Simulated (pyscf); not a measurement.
H₂B–OH + CH₄ -> H₂B–CH₃ + H₂O, a four-centre exchange (singlet surface; B–O, C–H broken, B–C, H–O formed). Single points on ωB97X-D3(BJ)/def2-SVP structures (PySCF, gas phase). MP2 and CC: frozen core, UHF for open shells. ΔMP2 is the change of the MP2 total energy from the triple- to the quadruple-zeta basis. Energies in kJ/mol from the separated reactants.

Small-basis levels: PySCF, no dispersion term, spherical d functions. AM1 to PM7: differences of heats of formation from MOPAC, which are fitted to 298 K values and so differ in kind from electronic energies by zero-point and thermal terms. GFN2-xTB: tblite. Cost: rough CPU time at the saddle relative to B3LYP/6-31G*, from one job on a shared machine.

```
level                             barrier  reaction energy        cost
--------------------------------  -------  ---------------  ----------
HF/6-31G*                           325.0           +170.5        0.06
MP2/6-31G*                          240.8           +175.8        0.07
BP86/6-31G*                         204.2           +181.6           1
B3LYP/3-21G                         222.3           +230.3         0.8
GFN2-xTB                            228.9           +171.8           –
PM6                                 181.0           +131.9           –
PM7                                 178.5           +100.5           –
CCSD(T)/def2-TZVPP + ΔMP2(QZVPP)    218.6           +144.0           –
```

Against the last row the barrier runs from -40.1 (PM7) to +106.5 kJ/mol (HF/6-31G*); B3LYP/3-21G happens to lie closest here (3.7 kJ/mol apart). At B3LYP/3-21G this geometry lies under one side, so the entry may be no barrier of that level: it is a single point on another level's saddle. CCSD(T)/def2-TZVPP + ΔMP2(QZVPP) has limits of its own. On the product side the descent ends in an adduct with a B–O contact, 46.8 kJ/mol under the separated species and 112.6 kJ/mol under the saddle at ωB97X-D3(BJ)/def2-TZVP. What is counted as broken (B–O) persists as a longer contact in the product adduct; parting that adduct is a step of its own. The same reactants have a lower exit, to H₃C–BH–OH + H₂ (barrier +188.2 kJ/mol at ωB97M-D3(BJ)/def2-TZVP, against +213.2 kJ/mol here). One saddle was located; it need not be the lowest between these sides. The CCSD(T) − MP2 part came from the unnamed code, without density fitting, on the same reference.
